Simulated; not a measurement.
**Nudged elastic band run: AlClH$_{2}$O**

The input (input.yaml):

```yaml
crystal:
  periodic: [false, false, false]
  atoms:
    - { symbol: Al, position_ang: [0.269487, -0.115758, 0.325305] }
    - { symbol: H, position_ang: [0.091205, -0.038732, 1.8871] }
    - { symbol: O, position_ang: [1.752682, -0.398153, -0.440114] }
    - { symbol: H, position_ang: [2.603022, -0.535789, -0.020998] }
    - { symbol: Cl, position_ang: [-1.381096, 0.136532, -0.938793] }
basis:
  gaussian: { orbitals: def2-SVP }
hamiltonian:
  xc: pbe0
neb:
  order_check: false
  images: 7
  f_tol: 0.05
  max_iterations: 60
  final_atoms:
    - { symbol: Al, position_ang: [-0.73317105, 0.51481704, 0.53634959] }
    - { symbol: H, position_ang: [1.79308216, -0.49637424, 1.37450487] }
    - { symbol: O, position_ang: [1.30452915, -0.11905125, 0.6315164] }
    - { symbol: H, position_ang: [1.502861, -0.61302252, -0.18245056] }
    - { symbol: Cl, position_ang: [-0.53200125, -0.23826902, -1.54742031] }
  initial_path:
    images:
      - { positions_ang: [[0.269487, -0.115758, 0.325305], [0.091205, -0.038732, 1.8871], [1.752682, -0.398153, -0.440114], [2.603022, -0.535789, -0.020998], [-1.381096, 0.136532, -0.938793]] }
      - { positions_ang: [[0.20084757, -0.08966142, 0.24602254], [0.32218516, -0.07853718, 1.77286114], [1.79707797, -0.28963343, -0.22420645], [2.52536838, -0.61591735, 0.01396016], [-1.51017908, 0.12184937, -0.99613739]] }
      - { positions_ang: [[0.13220814, -0.06356484, 0.16674009], [0.55316532, -0.11834235, 1.65862228], [1.84147395, -0.18111386, -0.0082989], [2.44771476, -0.69604569, 0.04891831], [-1.63926217, 0.10716674, -1.05348178]] }
      - { positions_ang: [[0.06356871, -0.03746826, 0.08745763], [0.78414548, -0.15814753, 1.54438341], [1.88586992, -0.07259428, 0.20760865], [2.37006114, -0.77617404, 0.08387647], [-1.76834525, 0.09248411, -1.11082616]] }
      - { positions_ang: [[-0.00507072, -0.01137168, 0.00817517], [1.01512564, -0.19795271, 1.43014455], [1.93026589, 0.03592529, 0.42351619], [2.29240752, -0.85630238, 0.11883463], [-1.89742833, 0.07780148, -1.16817055]] }
      - { positions_ang: [[-0.1870958, 0.1201755, 0.14021878], [1.20961477, -0.27255809, 1.41623463], [1.77383171, -0.00281885, 0.47551625], [2.09502089, -0.79548242, 0.04351333], [-1.55607156, -0.00121614, -1.26298299]] }
      - { positions_ang: [[-0.36912089, 0.25172268, 0.27226238], [1.4041039, -0.34716348, 1.40232471], [1.61739752, -0.04156298, 0.5275163], [1.89763426, -0.73466245, -0.03180796], [-1.21471479, -0.08023377, -1.35779543]] }
      - { positions_ang: [[-0.55114597, 0.38326986, 0.40430599], [1.59859303, -0.42176886, 1.38841479], [1.46096334, -0.08030712, 0.57951635], [1.70024763, -0.67384249, -0.10712926], [-0.87335802, -0.15925139, -1.45260787]] }
      - { positions_ang: [[-0.73317105, 0.51481704, 0.53634959], [1.79308216, -0.49637424, 1.37450487], [1.30452915, -0.11905125, 0.6315164], [1.502861, -0.61302252, -0.18245056], [-0.53200125, -0.23826902, -1.54742031]] }
```

Run as:

```bash
$ dft run input.yaml --threads 1 --pin off --max-ram 2048MiB --backend cpu --events-out ev --progress --plain --runs-dir out
```

Output, in part (warnings, iteration lines, the closing report on the highest movable image, with atoms numbered from 0):

```
NEB end point (image 0): max|allowed force component| = 1.776e-2 eV/Å (the criterion of neb.relax_end_points is 1.000e-2)
NEB end point (image 8): max|allowed force component| = 1.228e-2 eV/Å (the criterion of neb.relax_end_points is 1.000e-2)
NEB iter   1: max|band force component| = 1.255e1 eV/Å  barrier→ = 3.6576 eV  barrier← = 2.2839 eV  Δτ_max = 0.1968 Å  (208 SCF iters)
NEB iter   2: max|band force component| = 1.901e0 eV/Å  barrier→ = 3.2550 eV  barrier← = 1.8813 eV  Δτ_max = 0.2000 Å  (189 SCF iters)
NEB iter   3: max|band force component| = 8.167e-1 eV/Å  barrier→ = 2.9960 eV  barrier← = 1.6223 eV  Δτ_max = 0.1661 Å  (181 SCF iters)
NEB iter   4: max|band force component| = 1.028e0 eV/Å  barrier→ = 2.8645 eV  barrier← = 1.4909 eV  Δτ_max = 0.0792 Å  (178 SCF iters)
NEB iter   5: max|band force component| = 5.758e-1 eV/Å  barrier→ = 2.8223 eV  barrier← = 1.4487 eV  Δτ_max = 0.1577 Å  (164 SCF iters)
NEB iter   6: max|band force component| = 1.444e0 eV/Å  barrier→ = 2.7528 eV  barrier← = 1.3791 eV  CI = image 4  Δτ_max = 0.1605 Å  (167 SCF iters)
NEB iter   7: max|band force component| = 4.093e-1 eV/Å  barrier→ = 2.9656 eV  barrier← = 1.5920 eV  CI = image 4  Δτ_max = 0.0915 Å  (175 SCF iters)
NEB iter   8: max|band force component| = 4.218e-1 eV/Å  barrier→ = 2.9390 eV  barrier← = 1.5653 eV  CI = image 4  Δτ_max = 0.0468 Å  (165 SCF iters)
NEB iter   9: max|band force component| = 2.052e-1 eV/Å  barrier→ = 2.9225 eV  barrier← = 1.5488 eV  CI = image 4  Δτ_max = 0.0936 Å  (158 SCF iters)
NEB iter  10: max|band force component| = 2.951e-1 eV/Å  barrier→ = 2.8969 eV  barrier← = 1.5232 eV  CI = image 4  Δτ_max = 0.0931 Å  (175 SCF iters)
NEB iter  11: max|band force component| = 2.699e-1 eV/Å  barrier→ = 2.8803 eV  barrier← = 1.5066 eV  CI = image 4  Δτ_max = 0.1733 Å  (181 SCF iters)
NEB iter  12: max|band force component| = 1.114e-1 eV/Å  barrier→ = 2.8746 eV  barrier← = 1.5010 eV  CI = image 4  Δτ_max = 0.1807 Å  (170 SCF iters)
NEB iter  13: max|band force component| = 3.409e-1 eV/Å  barrier→ = 2.8744 eV  barrier← = 1.5008 eV  CI = image 4  Δτ_max = 0.0999 Å  (167 SCF iters)
NEB iter  14: max|band force component| = 1.965e-1 eV/Å  barrier→ = 2.8744 eV  barrier← = 1.5007 eV  CI = image 4  Δτ_max = 0.0944 Å  (158 SCF iters)
NEB iter  15: max|band force component| = 1.861e-1 eV/Å  barrier→ = 2.8743 eV  barrier← = 1.5006 eV  CI = image 4  Δτ_max = 0.0463 Å  (150 SCF iters)
NEB iter  16: max|band force component| = 1.150e-1 eV/Å  barrier→ = 2.8742 eV  barrier← = 1.5005 eV  CI = image 4  Δτ_max = 0.0920 Å  (147 SCF iters)
NEB iter  17: max|band force component| = 1.319e-1 eV/Å  barrier→ = 2.8742 eV  barrier← = 1.5005 eV  CI = image 4  Δτ_max = 0.0461 Å  (153 SCF iters)
NEB iter  18: max|band force component| = 1.512e-1 eV/Å  barrier→ = 2.8741 eV  barrier← = 1.5005 eV  CI = image 4  Δτ_max = 0.0898 Å  (153 SCF iters)
NEB iter  19: max|band force component| = 1.463e-1 eV/Å  barrier→ = 2.8741 eV  barrier← = 1.5005 eV  CI = image 4  Δτ_max = 0.0891 Å  (150 SCF iters)
NEB iter  20: max|band force component| = 8.067e-2 eV/Å  barrier→ = 2.8741 eV  barrier← = 1.5004 eV  CI = image 4  Δτ_max = 0.0962 Å  (148 SCF iters)
NEB iter  21: max|band force component| = 1.585e-1 eV/Å  barrier→ = 2.8741 eV  barrier← = 1.5004 eV  CI = image 4  Δτ_max = 0.0460 Å  (145 SCF iters)
NEB iter  22: max|band force component| = 9.907e-2 eV/Å  barrier→ = 2.8741 eV  barrier← = 1.5004 eV  CI = image 4  Δτ_max = 0.0467 Å  (131 SCF iters)
NEB iter  23: max|band force component| = 1.333e-1 eV/Å  barrier→ = 2.8741 eV  barrier← = 1.5004 eV  CI = image 4  Δτ_max = 0.0231 Å  (135 SCF iters)
NEB iter  24: max|band force component| = 3.968e-2 eV/Å  barrier→ = 2.8741 eV  barrier← = 1.5004 eV  CI = image 4  Δτ_max = 0.0000 Å  (293 SCF iters)
Total energy: -21182.35259475 eV, -778.4370999429 hartree
Atom 0 at    -0.200436     0.161077     0.465144 Å, force     0.000099     0.000056     0.000317 eV/Å
Atom 1 at     1.105662    -0.170005     1.526081 Å, force    -0.000106     0.000132    -0.000157 eV/Å
Atom 2 at     1.576299    -0.184009     0.260213 Å, force    -0.000345    -0.000353    -0.000130 eV/Å
Atom 3 at     2.256510    -0.740101    -0.159207 Å, force     0.000270     0.000151     0.000015 eV/Å
Atom 4 at    -1.402735    -0.018862    -1.279732 Å, force     0.000081     0.000015    -0.000045 eV/Å
Dipole moment:     0.448149    -0.196608     0.053459 e Å
```

The run converged. Neighbouring images differ by up to 1.6 eV, so the band resolves the path poorly. A vibrational analysis at the climbing image gives one clearly imaginary mode, 1453i cm⁻¹: a first-order saddle point. The orbitals stay closed-shell, which can raise the energy where a bond breaks towards radicals; this wasn't checked here.

Final band (atoms are numbered from 1 in the order of the input):

```csv
image,path coordinate (Å),energy (eV),Al1–H2 (Å),H2–O3 (Å)
0,0.00,0.00,1.57,2.88
1,0.69,0.08,1.57,2.87
2,1.38,0.08,1.56,2.61
3,2.07,1.25,1.57,2.05
4,2.77,2.87,1.71,1.35
5,3.24,1.93,2.06,1.00
6,3.70,1.53,2.52,0.97
7,4.17,1.42,2.74,0.97
8,4.64,1.37,2.85,0.97
```

The run took 3.9 min on 1 thread of Arm Neoverse V1, with other jobs on the host, peak memory 0.11 GiB.
